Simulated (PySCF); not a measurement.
**CH3F (fluoromethane) at 6 levels**

Aim: a comparison of 6 runs (B2PLYP/STO-6G, M06-2X/STO-6G, UPBE0/STO-6G, UMP2/STO-6G, NEVPT2(2,2)/STO-6G, UCCSD(T)/STO-6G) of CH3F (fluoromethane). The job is set up through a Python script.

The calculation is run with PySCF 2.14.0.

4 further runs of the same task are left out: 4 set aside as unsound or not needed.

## Step 1: The structure to begin with

CH3F: 5 atoms, total charge 0, spin state singlet. SMILES: `CF`. The C1–F2 distance was set to 3.028 Å, away from the relaxed value. At this shape a bond of the SMILES string is far longer than usual.

Bond lengths: C1–H3 1.092 Å, C1–H4 1.092 Å, C1–H5 1.092 Å. Angles: H3–C1–H4 109.9°, H3–C1–H5 109.9°, H4–C1–H5 109.9°.

## Step 2: A single-point energy at B2PLYP/STO-6G (run 1)

File input.xyz:

```xyz
5
CH3F
C     -1.424493     0.925001     0.219485
F      1.094100    -0.710500    -0.168600
H     -2.292493     0.265201     0.153685
H     -1.478593     1.688101    -0.560315
H     -1.393593     1.400601     1.202385
```

File job.py:

```python
from pyscf import gto, dft, mp

molecule = gto.M(
    atom='input.xyz',
    verbose=4,
    basis='sto-6g',
    spin=0,
    charge=0,
    max_memory=1860,
)

mf = dft.RKS(molecule, xc='0.53*HF + 0.47*B88, 0.73*LYP')
mf.grids.level = 5
mf.conv_tol = 1e-10
mf.kernel()
if not mf.converged:
    mf = mf.newton().run(mf.mo_coeff, mf.mo_occ)

pt = mp.MP2(mf, frozen=2).run()
e_final = mf.e_tot + 0.27 * pt.e_corr
print('PT2 part  %.8f' % (0.27 * pt.e_corr))
print('E(%s) = %.9f' % ('B2PLYP', e_final))
```

On the command line:

```bash
$ OMP_NUM_THREADS=1 python job.py
```

Log:

```text
PySCF version 2.14.0

[INPUT] num. atoms = 5
[INPUT] num. electrons = 18
[INPUT] charge = 0
[INPUT] spin (= nelec alpha-beta = 2S) = 0
[INPUT] symmetry False subgroup None
[INPUT] Mole.unit = angstrom
[INPUT] Symbol           X                Y                Z      unit          X                Y                Z       unit  Magmom
[INPUT]  1 C     -1.424493000000   0.925001000000   0.219485000000 AA   -2.691901636360   1.747998554949   0.414766538450 Bohr   0.0
[INPUT]  2 F      1.094100000000  -0.710500000000  -0.168600000000 AA    2.067549352887  -1.342650411503  -0.318607824602 Bohr   0.0
[INPUT]  3 H     -2.292493000000   0.265201000000   0.153685000000 AA   -4.332183912483   0.501157257961   0.290422559454 Bohr   0.0
[INPUT]  4 H     -1.478593000000   1.688101000000  -0.560315000000 AA   -2.794135819699   3.190048560604  -1.058841893486 Bohr   0.0
[INPUT]  5 H     -1.393593000000   1.400601000000   1.202385000000 AA   -2.633509099111   2.646752299792   2.272178346285 Bohr   0.0

[... 57 lines left out ...]
WARN: HOMO 0.245573262852699 == LUMO 0.245575622277775
[... 25 lines left out ...]
SCF not converged.
SCF energy = -138.384340228999
[... 67 lines left out ...]
converged SCF energy = -138.575165758334
[... 1 line left out ...]
******** <class 'pyscf.mp.mp2.RMP2'> ********
nocc = 7, nmo = 11
frozen orbitals 2
E(RMP2) = -139.054451451371  E_corr = -0.4792856930368
E(SCS-RMP2) = -139.140392463723  E_corr = -0.565226705388712
E_corr(same-spin) = -0.0114416841409007
E_corr(oppo-spin) = -0.467844008895899
PT2 part  -0.12940714
E(B2PLYP) = -138.704572895
```

Wall time 20 s (1 thread of Arm Neoverse V1, shared host); peak memory 0.21 GiB.

## Step 3: A single-point energy at M06-2X/STO-6G (run 2)

File calc.py:

```python
from pyscf import gto, dft

molecule = gto.Mole()
molecule.atom = '''
C     -2.691902     1.747999     0.414767
F      2.067549    -1.342650    -0.318608
H     -4.332184     0.501157     0.290423
H     -2.794136     3.190049    -1.058842
H     -2.633509     2.646752     2.272178
'''
molecule.spin = 0
molecule.unit = 'bohr'
molecule.basis = 'sto-6g'
molecule.verbose = 4
molecule.max_memory = 1860
molecule.build()

calc0 = dft.RKS(molecule, xc='m06-2x')
calc0.grids.level = 5
calc0.conv_tol = 1e-10
calc0.kernel()
if not calc0.converged:
    calc0 = calc0.newton().run(calc0.mo_coeff, calc0.mo_occ)

e_tot = calc0.e_tot
print('Final energy', e_tot)
```

On the command line:

```bash
$ OMP_NUM_THREADS=1 python calc.py
```

Log:

```text
PySCF version 2.14.0

[INPUT] num. atoms = 5
[INPUT] num. electrons = 18
[INPUT] charge = 0
[INPUT] spin (= nelec alpha-beta = 2S) = 0
[INPUT] symmetry False subgroup None
[INPUT] Mole.unit = bohr
[INPUT] Symbol           X                Y                Z      unit          X                Y                Z       unit  Magmom
[INPUT]  1 C     -1.424493192430   0.925001235511   0.219485244242 AA   -2.691902000000   1.747999000000   0.414767000000 Bohr   0.0
[INPUT]  2 F      1.094099813260  -0.710499782242  -0.168600092817 AA    2.067549000000  -1.342650000000  -0.318608000000 Bohr   0.0
[INPUT]  3 H     -2.292493046312   0.265200863493   0.153685233127 AA   -4.332184000000   0.501157000000   0.290423000000 Bohr   0.0
[INPUT]  4 H     -1.478593095411   1.688101232518  -0.560315056365 AA   -2.794136000000   3.190049000000  -1.058842000000 Bohr   0.0
[INPUT]  5 H     -1.393592947553   1.400600841357   1.202384816754 AA   -2.633509000000   2.646752000000   2.272178000000 Bohr   0.0

[... 82 lines left out ...]
converged SCF energy = -138.750343072179
Final energy -138.75034307217936
```

Wall time 11 s (1 thread of Arm Neoverse V1, shared host); peak memory 0.18 GiB.

Run 3 isn't shown in full; the table further down has it.

## Step 4: The energy at UMP2/STO-6G (run 4)

File run.py:

```python
from pyscf import gto, scf, mp

mol = gto.M(
    atom='''
C     -1.424493     0.925001     0.219485
F      1.094100    -0.710500    -0.168600
H     -2.292493     0.265201     0.153685
H     -1.478593     1.688101    -0.560315
H     -1.393593     1.400601     1.202385
''',
    verbose=3,
    max_memory=1860,
    spin=0,
    basis='sto-6g',
)

myscf = scf.UHF(mol)
myscf.conv_tol = 1e-10
myscf.kernel()
if not myscf.converged:
    myscf = myscf.newton().run(myscf.mo_coeff, myscf.mo_occ)
for _ in range(3):
    mo, _, stable, _ = myscf.stability(return_status=True)
    if stable:
        break
    myscf.kernel(myscf.make_rdm1(mo, myscf.mo_occ))

pt = mp.MP2(myscf, frozen=2).run()
energy = pt.e_tot
print('E(%s) = %.9f' % ('MP2', energy))
```

On the command line:

```bash
$ OMP_NUM_THREADS=1 python run.py
```

Log:

```text
WARN: HOMO 0.178216389710431 >= LUMO 0.178123676000191

WARN: HOMO 0.193340091716951 >= LUMO 0.193742404799613

WARN: HOMO 0.183009163602795 >= LUMO 0.18303406666885

SCF not converged.
SCF energy = -138.070239678649 after 50 cycles  <S^2> = 0.72145431  2S+1 = 1.9712476
converged SCF energy = -138.085245932879  <S^2> = 0.61143108  2S+1 = 1.8562662
<class 'pyscf.soscf.newton_ah.SecondOrderUHF'> wavefunction has an internal instability

WARN: Newton solver expects mo_coeff with mo_occ as initial guess but mo_occ is not found in the arguments.
      The given argument is treated as density matrix.

converged SCF energy = -138.365431143174  <S^2> = 1.007337  2S+1 = 2.2426208
<class 'pyscf.soscf.newton_ah.SecondOrderUHF'> wavefunction is stable in the internal stability analysis
E(UMP2) = -138.405659652314  E_corr = -0.0402285091392903
E(SCS-UMP2) = -138.412241532511  E_corr = -0.0468103893371934
E(MP2) = -138.405659652
```

Run time: 1.2 s. Hardware: 1 thread of Arm Neoverse V1, shared host; peak memory 0.12 GiB.

Run 5 isn't shown in full; the table further down has it.

## Step 5: A single-point energy at UCCSD(T)/STO-6G (run 6)

File job.py:

```python
from pyscf import gto, scf, cc

mol = gto.M(
    atom=[
    ('C', (-1.424493, 0.925001, 0.219485)),
    ('F', (1.094100, -0.710500, -0.168600)),
    ('H', (-2.292493, 0.265201, 0.153685)),
    ('H', (-1.478593, 1.688101, -0.560315)),
    ('H', (-1.393593, 1.400601, 1.202385)),
],
    max_memory=1860,
    charge=0,
    verbose=4,
    basis='sto-6g',
)

hf = scf.UHF(mol)
hf.conv_tol = 1e-10
hf.kernel()
if not hf.converged:
    hf = hf.newton().run(hf.mo_coeff, hf.mo_occ)
for _ in range(3):
    mo, _, stable, _ = hf.stability(return_status=True)
    if stable:
        break
    hf.kernel(hf.make_rdm1(mo, hf.mo_occ))

mycc = cc.CCSD(hf, frozen=2)
mycc.kernel()
e_t = mycc.ccsd_t()
energy = mycc.e_tot + e_t
print('E = %.10f Eh' % energy)
```

On the command line:

```bash
$ OMP_NUM_THREADS=1 python job.py
```

Log:

```text
PySCF version 2.14.0

[INPUT] num. atoms = 5
[INPUT] num. electrons = 18
[INPUT] charge = 0
[INPUT] spin (= nelec alpha-beta = 2S) = 0
[INPUT] symmetry False subgroup None
[INPUT] Mole.unit = angstrom
[INPUT] Symbol           X                Y                Z      unit          X                Y                Z       unit  Magmom
[INPUT]  1 C     -1.424493000000   0.925001000000   0.219485000000 AA   -2.691901636360   1.747998554949   0.414766538450 Bohr   0.0
[INPUT]  2 F      1.094100000000  -0.710500000000  -0.168600000000 AA    2.067549352887  -1.342650411503  -0.318607824602 Bohr   0.0
[INPUT]  3 H     -2.292493000000   0.265201000000   0.153685000000 AA   -4.332183912483   0.501157257961   0.290422559454 Bohr   0.0
[INPUT]  4 H     -1.478593000000   1.688101000000  -0.560315000000 AA   -2.794135819699   3.190048560604  -1.058841893486 Bohr   0.0
[INPUT]  5 H     -1.393593000000   1.400601000000   1.202385000000 AA   -2.633509099111   2.646752299792   2.272178346285 Bohr   0.0

[... 31 lines left out ...]
WARN: beta  nocc = 9  HOMO 0.178123672999805 >= LUMO 0.178123676000191
[... 77 lines left out ...]
SCF not converged.
[... 48 lines left out ...]
converged SCF energy = -138.085245932879  <S^2> = 0.61143108  2S+1 = 1.8562662
[... 51 lines left out ...]
converged SCF energy = -138.365431143174  <S^2> = 1.007337  2S+1 = 2.2426208
[... 38 lines left out ...]
UCCSD converged
[... 2 lines left out ...]
E = -138.4255142027 Eh
```

It took 1.5 s on 1 thread of Arm Neoverse V1, shared host; peak memory 0.12 GiB.

## Step 6: The series

```
run               level  frozen core orbitals  follow instability  energy (Eh)  dipole moment (D) of the reference  HOMO energy (eV)  LUMO energy (eV)  wall time
  1       B2PLYP/STO-6G                     2                   –  -138.704573                                1.89             -4.65             -1.13       20 s
  2       M06-2X/STO-6G                     –                   –  -138.750343                                1.79             -4.98             -1.43       11 s
  3        UPBE0/STO-6G                     –                 yes  -138.805222                                0.47             -5.58              0.55       32 s
  4         UMP2/STO-6G                     2                 yes  -138.405660                                0.32            -10.95              7.98      1.2 s
  5  NEVPT2(2,2)/STO-6G                     –                   –  -138.405912                                2.50             -4.33              0.25      1.2 s
  6     UCCSD(T)/STO-6G                     2                 yes  -138.425514                                0.32            -10.95              7.98      1.5 s
```

## Step 7: What came out

| quantity | value |
| --- | --- |
| run 6: total energy | -138.42551 Eh |
| run 6: dipole moment (Hartree–Fock density) | 0.32 D |
| run 6: HOMO energy (Hartree–Fock orbitals) | -10.95 eV |
| run 6: LUMO energy (Hartree–Fock orbitals) | 7.98 eV |
| run 6: HOMO–LUMO gap (Hartree–Fock orbitals) | 18.93 eV |
| run 6: correlation energy (2 core orbitals frozen) | -60.1 mEh |
| run 6: (T) correction | -0.15 mEh |
| run 6: ⟨S²⟩ of the reference determinant | 1.007 |
| run 6: T1 diagnostic | 0.003 |

**Reading.** Over runs 1, 2, 3 the dipole moment (its size) runs from 0.47 D (UPBE0/STO-6G) to 1.89 D (B2PLYP/STO-6G). A double hybrid's value is that of its SCF part. Over runs 1, 2, 3 the HOMO–LUMO gap runs from 3.52 eV (B2PLYP/STO-6G) to 6.12 eV (UPBE0/STO-6G). Totals of different functionals can't be ranked against each other. In runs 1, 2, 3, 4, 5, 6 the basis is minimal, so the values are rough. In runs 1, 2 a closed-shell determinant meets a far-stretched bond, which it describes badly. Spin contamination of the reference: run 4 ⟨S²⟩ = 1.01, run 6 ⟨S²⟩ = 1.01, run 3 ⟨S²⟩ = 0.99. Where it is this large, the reference is a mixture of spin states, and values that rest on it are in doubt. All runs together took 68 s, the longest 32 s.
